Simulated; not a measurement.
How the smallest direct gap on the k points sampled of InAgO2 (R-3m, No. 166) moves with the method

No measured value is used here.

```tsv
level (code)	value (eV)
LDA	1.00
PBE	1.10
PBE+SOC	1.07
PBEsol	1.02
PBEsol+SOC	0.99
r²SCAN	1.55
r²SCAN+SOC	1.52
B3LYP (VWN-RPA form)	2.92
HSE06+SOC	2.55
PBE0	3.29
r²SCAN0	3.62
r²SCANh	2.36
```

Computed values are for a static lattice. Spin–orbit coupling is included only where a level's name says +SOC; with heavier elements it mostly lowers gaps and can invert bands.  Values are at the measured cell. Cutoffs and k meshes differ between the levels. The program's density-functional and Hartree–Fock values are scalar-relativistic unless marked +SOC, with PAW data made under PBE.

The program is a first-principles code.
